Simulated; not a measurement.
The input, for the program:

```yaml
crystal:
  periodic: [false, false, false]
  atoms:
    - {symbol: Si, position_ang: [0.000863, -0.081271, -0.080706]}
    - {symbol: H, position_ang: [-0.038166, 3.593461, 3.568521]}
    - {symbol: H, position_ang: [-0.015634, -1.158903, 1.004280]}
    - {symbol: H, position_ang: [0.017360, 0.996362, -1.165693]}
    - {symbol: H, position_ang: [0.012388, -1.166378, -1.158282]}
basis:
  gaussian: {orbitals: 6-31G}
magnetization: {spin_polarized: false, initial_magnetization: 2}
correlation: {method: sc_nevpt2, electrons: outside_noble_gas, active_space: {window: {electrons: 2, orbitals: 8}}}
output: {forces: true}
```

```sh
$ dft run in.yaml --threads 1 --pin off --events-out ev --progress --plain --max-ram 2393MiB
```

Output:

```
268 factors; integrals over basis functions are off by at most 2.1e-4 eV
mean field evaluation 1: about -7917.8465 eV, gradient 8.5e0 eV
mean field evaluation 2: about -7917.8480 eV, gradient 8.5e0 eV
mean field evaluation 4: about -7918.3672 eV, gradient 4.7e-1 eV
mean field evaluation 8: about -7918.3699 eV, gradient 8.8e-4 eV
mean field evaluation 16: about -7918.3586 eV, gradient 4.7e-1 eV
mean field -7918.36985745 eV, -290.9947249976 hartree, gradient 2.4e-6 eV, S^2 2.000000; 2 other end points of the search recorded, 0 dependent functions left out
reference -7918.36985745 eV, -290.9947249976 hartree; 10, 8 occupied and 11, 13 virtual orbitals, 268 factors
state -7918.36986073 eV, -290.9947251178 hartree
state -7918.36986073 eV, -290.9947251178 hartree; corrected -7919.81112554 eV, -291.0476906227 hartree
WARN: 6 active orbitals are nearly empty or full. The corrections depend on them more than the energy does, and are more stable in an active space without them
the calculation of the forces begins
Error: an active orbital is full or empty, and SC-NEVPT2 has no forces then: leave it out of the active space
```

The run gave no result to rely on (stopped by an error).

Ran on 1 thread of Arm Neoverse V1, shared host: 0.75 s wall, 0.16 GiB peak host memory.
